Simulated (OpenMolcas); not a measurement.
# BN (boron nitride), step by step, part 2 of 2

OpenMolcas 26.06.

## 5. A single-point energy at SC-NEVPT2(6,6)/STO-3G (run 4)

Contents of step4.input:

```
&gateway
  baslib
  $CurrDir
  coord
  2
  angstrom
  B        0.000000       0.000000      -1.010150
  N        0.000000       0.000000       1.291950
  basis
  STO-3G
  group
  NoSym

&seward

&rasscf
  fileorb
  $CurrDir/step2.RasOrb
  spin
  3
  nactel
  6 0 0
  inactive
  3
  ras2
  6
  orblisting
  Nothing

&caspt2
  sc-nevpt2
  frozen
  2
```

The basis set STO-3G is read from a file made from the Basis Set Exchange's data (not shown).

Run with:

```sh
$ export MOLCAS_MEM=1860
$ pymolcas step4.input > step4.log
```

Log (excerpt; [...] marks lines left out):

```text
--- Start Module: gateway ---
[...]
--- Stop Module: gateway /rc=_RC_ALL_IS_WELL_ ---
[...]
      Basis functions           10
[...]
--- Start Module: rasscf ---
[...]
      Number of active orbitals                  6
[...]
      Spin quantum number                      1.0
[...]
      Active orbitals                            6
[...]
      Number of CSFs                           189
[...]
      Number of root(s) required                 1
[...]
      Convergence after  4 iterations
[...]
      printout of CI-coefficients larger than  0.05 for root  1
      energy=     -77.909137
      conf/sym  111111     Coeff  Weight
             1  22uu00  -0.85679 0.73409
            13  2uduu0   0.23192 0.05379
            29  2uudu0  -0.13342 0.01780
            30  2uuud0  -0.19166 0.03673
            74  20uu20   0.34121 0.11643
            98  02uu02   0.16110 0.02595
[...]
      Natural orbitals and occupation numbers for root  1
      sym 1:   1.925559   1.639689   1.000000   0.998313   0.359784   0.076654
      ************************************************************************************************************************
      *                                                    Final results                                                     *
[...]
::    RASSCF root number  1 Total energy:    -77.90913673
[...]
      Total electronic charge=   12.000000
      Total            charge=   -0.000000
[...]
      Dipole Moment (debye):
      Origin of the operator (angstrom)=    0.0000    0.0000    0.2787
                   X=  7.4388E-07               Y=  1.0735E-06               Z= -7.5202E-01           Total=  7.5202E-01
      Quadrupole Moment (debye*angstrom):
[...]
--- Stop Module: rasscf /rc=_RC_ALL_IS_WELL_ ---
--- Start Module: caspt2 ---
[...]
 ###    WARNING: User changed nr of frozen orbitals.                         ###
 ###############################################################################
[...]
      E2 (Variational):          -0.0066593575
[...]
      E2 (Variational):          -0.0065718816
      Total energy:             -77.9157086089
[...]
      Reference weight:           0.99648
[...]
::    SC-NEVPT2 Root  1     Total energy:    -77.91570861
[...]
--- Stop Module: caspt2 /rc=_RC_ALL_IS_WELL_ ---
[...]
```

Wall time 2.9 s (1 thread of Arm Neoverse N1, shared host); peak memory 0.37 GiB.

## 6. The energy at MRCI(6,6)/STO-3G (run 5)

Contents of step5.input:

```
>>> EXPORT MOLCAS_PRINT=2
&gateway
baslib = $CurrDir
coord
2
angstrom
B        0.000000       0.000000      -1.010150
N        0.000000       0.000000       1.291950
basis = STO-3G
group = NoSym
&seward
&rasscf
fileorb = $CurrDir/step2.RasOrb
spin = 3
nactel = 6 0 0
inactive = 3
ras2 = 6
orblisting = Nothing
&motra
lumorb
frozen = 2
&guga
electrons = 8
spin = 3
inactive = 1
active = 6
ciall = 1
&mrci
sdci
```

The basis set STO-3G is read from a file made from the Basis Set Exchange's data (not shown).

Run with:

```sh
$ export MOLCAS_MEM=1860
$ pymolcas step5.input > step5.log
```

Log (excerpt; [...] marks lines left out):

```text
--- Start Module: gateway ---
[...]
--- Stop Module: gateway /rc=_RC_ALL_IS_WELL_ ---
[...]
      Basis functions           10
[...]
      Number of active orbitals                  6
[...]
      Spin quantum number                      1.0
[...]
      Active orbitals                            6
[...]
      Number of CSFs                           189
[...]
      Number of root(s) required                 1
[...]
      Convergence after  4 iterations
[...]
      printout of CI-coefficients larger than  0.05 for root  1
      energy=     -77.909137
      conf/sym  111111     Coeff  Weight
             1  22uu00  -0.85679 0.73409
            13  2uduu0   0.23192 0.05379
            29  2uudu0  -0.13342 0.01780
            30  2uuud0  -0.19166 0.03673
            74  20uu20   0.34121 0.11643
            98  02uu02   0.16110 0.02595
[...]
      Natural orbitals and occupation numbers for root  1
      sym 1:   1.925559   1.639689   1.000000   0.998313   0.359784   0.076654
      ************************************************************************************************************************
      *                                                    Final results                                                     *
[...]
::    RASSCF root number  1 Total energy:    -77.90913673
[...]
      Dipole Moment (debye):
      Origin of the operator (angstrom)=    0.0000    0.0000    0.2787
                   X=  7.4388E-07               Y=  1.0735E-06               Z= -7.5202E-01           Total=  7.5202E-01
      Quadrupole Moment (debye*angstrom):
[...]
      *** WARNING: Default frozen orbitals is overwritten by user input.
      *** Default values:   2
[...]
--- Start Module: guga ---
[...]
--- Stop Module: guga /rc=_RC_ALL_IS_WELL_ ---
--- Start Module: mrci ---
[...]
       (But an ACPF correction will be computed)
       USE THE DEFAULT ACPF G-VALUE GFAC=  0.25000000000000000
[...]
                      CI ENERGY:   -77.92933683
[...]
                ACPF CORRECTION:    -0.00054777
[...]
      Total electronic charge=   12.000000
      Total            charge=   -0.000000
[...]
     ACPF CORRECTION:     -0.00054777
[...]
  CI State   1     Total energy:    -77.92933683     QDav:     -0.00073702     QACPF:     -0.00054777
[...]
--- Stop Module: mrci /rc=_RC_ALL_IS_WELL_ ---
[...]
```

Run time: 4.8 s. Hardware: 1 thread of Arm Neoverse N1, shared host; peak memory 0.37 GiB.

## 7. Outcome

This closing draws on all 2 parts.

| quantity | value |
| --- | --- |
| run 1, UHF/STO-3G: total energy | -77.80291 Eh |
| run 1, UHF/STO-3G: dipole moment | 0.81 D |
| run 1, UHF/STO-3G: HOMO energy (highest over α and β) | -5.67 eV |
| run 1, UHF/STO-3G: LUMO energy (lowest over α and β) | 7.16 eV |
| run 1, UHF/STO-3G: ⟨S²⟩ | 2.726 |
| run 2, CASSCF(6,6)/STO-3G: total energy | -77.90914 Eh |
| run 2, CASSCF(6,6)/STO-3G: dipole moment (CASSCF density) | 0.75 D |
| run 4, SC-NEVPT2(6,6)/STO-3G: total energy | -77.91571 Eh |
| run 4, SC-NEVPT2(6,6)/STO-3G: dipole moment (CASSCF density) | 0.75 D |
| run 5, MRCI(6,6)/STO-3G: total energy | -77.92934 Eh |
| run 5, MRCI(6,6)/STO-3G: dipole moment (CASSCF density) | 0.75 D |
| run 3, CASPT2(6,6)/STO-3G | no result (crashed) |

**Reading.** ⟨S²⟩ (run 1, UHF/STO-3G) is 2.73 where a pure triplet has 2.00: the reference is spin-contaminated. The run (run 1, UHF/STO-3G) may have ended on a state above the lowest. 1 of the 5 runs did not end normally.
